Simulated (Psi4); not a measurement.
# UB2PLYP/cc-pCVTZ (density fitting, density fitting for correlation, sweep point 4) run of CH2BF (SMILES B[C]F)

What is the vertical ionisation energy of CH2BF at UB2PLYP/cc-pCVTZ (density fitting, density fitting for correlation, sweep point 4)? 

The calculation is run with Psi4 1.11.

### 1 The structure to begin with

CH2BF: 5 atoms, total charge 0, spin state triplet. SMILES: `B[C]F`. The coordinates come from a GFN2-xTB relaxation.

Bond lengths: B1–C2 1.475 Å, C2–F3 1.312 Å, B1–H4 1.167 Å, B1–H5 1.176 Å. Angles: B1–C2–F3 134.8°, C2–B1–H4 120.2°, C2–B1–H5 118.7°, H4–B1–H5 121.1°.

### 2 The energy at UB2PLYP/cc-pCVTZ (density fitting, density fitting for correlation, sweep point 4)

Input file job.in:

```
memory 1.6 GB

molecule {
  0 3
  B     -0.505570    -0.250120    -0.120900
  C      0.899880     0.179790    -0.245440
  F      1.716060     0.896670     0.490070
  H     -0.994750    -0.904870    -0.953460
  H     -1.115610     0.078530     0.829720
  symmetry c1
}

set globals {
  basis cc-pCVTZ
  reference uks
  puream true
  scf_type df
  dft_radial_points 99
  dft_spherical_points 590
  num_frozen_docc 0
  maxiter 150
}

energy('b2plyp')
print_variables()
```

Run with:

```console
$ psi4 -n 1 job.in job.out
```

job.out:

```text
[...]
  Running in c1 symmetry.
[...]
  Nuclear repulsion =   52.288590755572180
[...]
  Multiplicity = 3
[...]
  Nalpha       = 12
  Nbeta        = 10
[...]
    Number of basis functions: 157
[...]
   @DF-UKS iter   1:  -163.57086161473850   -6.80519e-01   2.15882e-03 ADIIS/DIIS
[...]
   @DF-UKS iter   9:  -163.64900983803852   -1.37793e-07   4.91908e-07 DIIS
[...]
   @S^2 Observed:                2.006838068E+00
[...]
    Orbital Energies [Eh]
    ---------------------
    Alpha Occupied:
       1A    -25.423776     2A    -10.742037     3A     -7.116346
       4A     -1.453659     5A     -0.825075     6A     -0.674214
       7A     -0.621091     8A     -0.615666     9A     -0.512394
      10A     -0.443274    11A     -0.331821    12A     -0.331545
    Alpha Virtual:
      13A      0.031123    14A      0.115513    15A      0.148242
      16A      0.162742    17A      0.182473    18A      0.209630
      19A      0.239220    20A      0.278700    21A      0.352311
      22A      0.378671    23A      0.407259    24A      0.407829
      25A      0.449676    26A      0.480033    27A      0.554055
[...]
  @DF-UKS Final Energy:  -163.64900983803852
   => Energetics <=
    Nuclear Repulsion Energy =             52.2885907555721801
    One-Electron Energy =                -327.5635485913351204
    Two-Electron Energy =                 121.5016349719181221
    DFT Exchange-Correlation Energy =      -9.8756869741936963
    Empirical Dispersion Energy =           0.0000000000000000
    VV10 Nonlocal Energy =                  0.0000000000000000
    Total Energy =                       -163.6490098380385234
[...]
 Multipole Moments:
 ------------------------------------------------------------------------------------
     Multipole            Electronic (a.u.)      Nuclear  (a.u.)        Total (a.u.)
 ------------------------------------------------------------------------------------
 L = 1.  Multiply by 2.5417464519 to convert [e a0] to [Debye]
 Dipole X            :          3.0260559           -3.0972092           -0.0711532
 Dipole Y            :          1.3242799           -1.3741937           -0.0499138
 Dipole Z            :          0.4178352           -0.4605538           -0.0427186
 Magnitude           :                                                    0.0968455
[...]
```

It took 22 s on 1 thread of Intel Xeon Platinum 8259CL at 2.50GHz (Skylake/Cascade Lake), shared host; peak memory 1.1 GiB.

### 3 The doublet cation

Input file input.dat:

```
memory 1.6 GB

molecule geom {
  1 2
  B     -0.505570    -0.250120    -0.120900
  C      0.899880     0.179790    -0.245440
  F      1.716060     0.896670     0.490070
  H     -0.994750    -0.904870    -0.953460
  H     -1.115610     0.078530     0.829720
  symmetry c1
}

set {
  basis cc-pCVTZ
  reference uks
  puream true
  scf_type df
  dft_radial_points 99
  dft_spherical_points 590
  num_frozen_docc 0
  maxiter 150
}

E = energy("b2plyp")
print_variables()
```

Run with:

```console
$ psi4 -n 1 input.dat output.dat
```

output.dat:

```text
[...]
  Running in c1 symmetry.
[...]
  Nuclear repulsion =   52.288590755572180
[...]
  Multiplicity = 2
[...]
  Nalpha       = 11
  Nbeta        = 10
[...]
    Number of basis functions: 157
[...]
   @DF-UKS iter   1:  -163.14812625771572   -2.57784e-01   2.61309e-03 ADIIS/DIIS
[...]
   @DF-UKS iter  11:  -163.27273143394640   -3.37821e-07   9.15970e-07 DIIS
[...]
   @S^2 Observed:                7.644746886E-01
[...]
    Orbital Energies [Eh]
    ---------------------
    Alpha Occupied:
       1A    -25.761146     2A    -11.141362     3A     -7.421188
       4A     -1.766896     5A     -1.133140     6A     -0.974518
       7A     -0.936321     8A     -0.901936     9A     -0.773574
      10A     -0.699830    11A     -0.662349
    Alpha Virtual:
      12A     -0.417743    13A     -0.227266    14A     -0.129618
      15A     -0.077265    16A     -0.036269    17A     -0.019304
      18A      0.006439    19A      0.023183    20A      0.063098
      21A      0.097661    22A      0.132501    23A      0.162575
      24A      0.170838    25A      0.198767    26A      0.263105
[...]
  @DF-UKS Final Energy:  -163.27273143394640
   => Energetics <=
    Nuclear Repulsion Energy =             52.2885907555721801
    One-Electron Energy =                -320.6218383003702002
    Two-Electron Energy =                 114.7454046058193171
    DFT Exchange-Correlation Energy =      -9.6848884949676801
    Empirical Dispersion Energy =           0.0000000000000000
    VV10 Nonlocal Energy =                  0.0000000000000000
    Total Energy =                       -163.2727314339464044
[...]
 Multipole Moments:
 ------------------------------------------------------------------------------------
     Multipole            Electronic (a.u.)      Nuclear  (a.u.)        Total (a.u.)
 ------------------------------------------------------------------------------------
 L = 1.  Multiply by 2.5417464519 to convert [e a0] to [Debye]
 Dipole X            :          2.3084867           -3.0972092           -0.7887224
 Dipole Y            :          0.8190437           -1.3741937           -0.5551499
 Dipole Z            :         -0.0155992           -0.4605538           -0.4761530
 Magnitude           :                                                    1.0756376
[...]
```

Wall time 26 s (1 thread of Intel Xeon Platinum 8259CL at 2.50GHz (Skylake/Cascade Lake), shared host); peak memory 1.1 GiB.

### 4 Summary of results

At UB2PLYP/cc-pCVTZ (density fitting, density fitting for correlation, sweep point 4):

```
                                                                quantity          value
                                             triplet CH2BF: total energy  -163.84174 Eh
 triplet CH2BF: HOMO energy (SCF part's orbitals) (highest over α and β)       -9.02 eV
  triplet CH2BF: LUMO energy (SCF part's orbitals) (lowest over α and β)       -2.00 eV
                                                     triplet CH2BF: ⟨S²⟩          2.007
                                            doublet cation: total energy  -163.46923 Eh
doublet cation: HOMO energy (SCF part's orbitals) (highest over α and β)      -18.02 eV
 doublet cation: LUMO energy (SCF part's orbitals) (lowest over α and β)      -11.37 eV
                                                    doublet cation: ⟨S²⟩          0.764
                      vertical ionisation energy (to the doublet cation)      10.137 eV
```

**Reading.** Removing an electron at fixed nuclei costs 10.14 eV (978 kJ/mol).
